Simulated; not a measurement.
Results of PBE (plane waves, PAW) for bcc W.

Numerical settings: plane-wave cutoff 500 eV, 18×18×1 k mesh (along the axes of the cell as run), Fermi–Dirac smearing 0.1 eV, scalar-relativistic PAW data made under PBE.

**Question.** Estimate the surface energy of the (310) face and work function of the (310) face that the calculation returns.

**Answer.** 
surface energy of the (310) face: 3.76 J/m²
work function of the (310) face: 4.08 eV

The slab of 10 atoms is relaxed and unreconstructed.

Spin–orbit coupling is not included.

Computed values are for the static lattice.

Computing time: very roughly 50 core-minutes.
